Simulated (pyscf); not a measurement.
## Routes from H₃C–SnH₃ + SnH₃•

Candidate steps break at most two bonds and form at most two. Each was searched with GFN2-xTB (tblite) first. PySCF, gas phase, ωB97X-D3(BJ)/def2-SVP geometries. Energies: ωB97M-D3(BJ)/def2-TZVP, kJ/mol, from the separated reactants, doublet surface; ΔG‡ with ideal gas, 1 atm, RRHO with modes under 100 cm⁻¹ raised to 100, one conformer, R ln 2 for chiral ones without a mode under 150 cm⁻¹.

| products | type | ΔE‡ | ΔE | ΔG‡ 298 K | ΔG‡ 900 K | ν‡ (cm⁻¹) |
|---|---|---|---|---|---|---|
| H₃Sn–SnH₃ + CH₃• | substitution at Sn | 86.9 | +52.9 | 127.5 | 207.3 | 515i |
| H₃C–SnH₂• + SnH₂ [singlet] + H₂ | concerted fragmentation | 101.8 | +96.0 | 131.7 | 201.8 | 902i |

Row 2: On the product side the descent ends in a bound adduct, 34.8 kJ/mol under the separated species and 24.5 kJ/mol under the saddle at ωB97X-D3(BJ)/def2-TZVP. 

Plain bond fissions and candidates not yet searched are not listed, and one of them may be faster. Each barrier is that of the saddle found; lower ones may exist. Elements past Kr carry the def2 core potentials, without spin-orbit coupling.
